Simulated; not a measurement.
## Which isomer of H5MgPSi gives these data?

These gas-phase data were calculated for one isomer of H5MgPSi at B3LYP-D3(BJ)/6-311G** (harmonic, unscaled wavenumbers; equilibrium rotational constants with average atomic masses):

| Property | Result |
| --- | --- |
| rotational constants | 8.085, 2.728, 2.123 GHz |
| all wavenumbers above 1500 cm⁻¹ | 2333, 2223, 2216, 2175, 1628 |

Candidates:

(1) `[MgH][SiH2]P`, a singlet
(2) `[MgH][PH][SiH3]`, a singlet

**Question.** Which structure fits?

**Answer.** Candidate (2). 1 mode lies between 2250 and 2520 cm⁻¹, one for each P–H bond, while (1) has 2.

The same quantities for all candidates:

```tsv
	rotational constants (GHz)	wavenumbers above 1500 cm⁻¹	E above the lowest, B3LYP-D3(BJ)/6-311G** (kcal/mol)
(1)	10.15, 2.034, 1.749	2380, 2373, 2170, 2157, 1613	11.8
(2)	8.085, 2.728, 2.123	2333, 2223, 2216, 2175, 1628	0.0
```

Each candidate is one conformer. Programs: an electronic-structure code.

Cost: 4 timed runs behind this (inputs of 8 atoms) needed 30 to 98 s of wall time each, on 2 threads of Intel Xeon at 2.7 GHz. The hosts were shared, so the times are rough. The program was a development build.
